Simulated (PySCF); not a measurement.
Match the calculated data to a structure.

All candidates are C4H5NO.

- Polarisability: 54.1 au [CAM-B3LYP/def2-SVPD]
- Triplet: lowest triplet excitation (Tamm–Dancoff): 4.18 eV [TDA CAM-B3LYP/def2-SVPD]
- Rotational structure: rotational constants A, B, C: 9.260, 3.761, 2.720 GHz [GFN2-xTB]
- Dipole: 1.32 D [CAM-B3LYP/def2-SVPD]
- UV, first state: lowest singlet excitation: 6.39 eV (194 nm, f = 0.220) [TDDFT CAM-B3LYP/def2-SVPD]

Electronic properties: PySCF, gas phase, density fitting. Levels stand in brackets. Geometry: GFN2-xTB; no solvent, vibrations or thermal averaging.

Task: Which candidate is it?
A. `C#CC(=O)NC`
B. `Nc1ccoc1`
C. `Cc1ccon1`
D. `Cc1ncco1`
E. `C[C@H](C#N)C=O`

Result: D. It is `Cc1ncco1`. Numbering: `[CH3:1][c:2]1[n:3][cH:4][cH:5][o:6]1`. Its formula, C4H5NO, gives 3 degrees of unsaturation: 1 ring and 2 π bonds in the structure found (Kekulé form). The optimised geometry has point group Cs and is an asymmetric top.

The others, at the same levels:
- `C#CC(=O)NC` fails: its computed lowest singlet excitation is 5.12 eV (242 nm, f = 0.000) (against 6.39 eV), lowest triplet excitation (Tamm–Dancoff) is 4.67 eV (against 4.18 eV) and static isotropic polarisability is 58.8 au (against 54.1 au).
- `C[C@H](C#N)C=O` fails: its computed lowest singlet excitation is 4.28 eV (290 nm, f = 0.000) (against 6.39 eV), lowest triplet excitation (Tamm–Dancoff) is 3.66 eV (against 4.18 eV) and rotational constant A is 5.363 GHz (against 9.260 GHz).
- `Nc1ccoc1` fails: its computed lowest singlet excitation is 5.38 eV (230 nm, f = 0.003) (against 6.39 eV), lowest triplet excitation (Tamm–Dancoff) is 3.79 eV (against 4.18 eV) and static isotropic polarisability is 55.9 au (against 54.1 au).
- `Cc1ccon1` fails: its computed lowest singlet excitation is 6.59 eV (188 nm, f = 0.005) (against 6.39 eV), lowest triplet excitation (Tamm–Dancoff) is 4.39 eV (against 4.18 eV) and dipole moment is 3.10 D (against 1.32 D).

Each candidate is one conformer, not necessarily the lowest. Dipoles, sizes and rotational constants follow the conformer. The torsions of the flexible species, by atom-mapped SMILES:
- `[CH:1]#[C:2][C:3](=[O:4])[NH:5][CH3:6]`: C2–C3–N5–C6 180°
- `[CH3:1][C@H:2]([C:3]#[N:4])[CH:5]=[O:6]`: C1–C2–C5–O6 -128°
- `[NH2:1][c:2]1[cH:3][cH:4][o:5][cH:6]1`: H–N1–C2–C3 -161°, H–N1–C2–C3 -30°

Run times: 5 timed runs behind this (TDDFT CAM-B3LYP/def2-SVPD; inputs of 11 atoms) took 18 to 35 s of wall time each (median 18 s), on one thread of Intel Xeon Platinum 8375C (where recorded). Some hosts were shared with other jobs, which can slow a run.
